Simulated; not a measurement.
fcc Au, treated with HSE06 (PAW).

A relaxed, unreconstructed slab of the (100) face has 6 atoms, two equal faces of 8.505 Å² each and an energy of -78912.4462 eV. A bulk cell of 2 atoms with the same orientation and in-plane k mesh has -26304.5107 eV. Energies are extrapolated to zero smearing.

Numerical settings: plane-wave cutoff 500 eV, 8×8×1 k mesh (along the axes of the cell as run), Fermi–Dirac smearing 0.1 eV, scalar-relativistic PAW data made under PBE.

Worked out: γ = (E_slab − N E_bulk per atom)/2A = [-78912.4462 − 6 × (-26304.5107/2)]/(2 × 8.505) = 0.0638 eV/Å². With 16.022 J/m² per eV/Å² this is 1.02 J/m², or 0.54 eV per surface cell and face.

Note: exact exchange on metals is sensitive to the k mesh and can open a false gap; the run warned that its exchange threshold was loose for the stress.
